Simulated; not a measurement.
A calculation on chalcopyrite ZnSnAs₂ returned lattice constant a 5.885 Å, lattice parameter c 11.789 Å, cohesive energy 2.72 eV/atom.

Question: Which level of theory produced these numbers?
A) PBEsol
B) HSE06
C) PBE
D) LDA

Answer: B, HSE06

The others give: PBE 5.937 Å, 11.926 Å, 2.74 eV/atom; LDA 5.780 Å, 11.621 Å, 3.60 eV/atom; PBEsol 5.838 Å, 11.740 Å, 3.14 eV/atom.

Unless a cell is named, each level is at its own relaxed cell (HSE06 25.52, LDA 24.26, PBE 26.26, PBEsol 25.01 Å³/atom).

The program's density-functional and Hartree–Fock values are scalar-relativistic unless marked +SOC, with PAW data made under PBE.
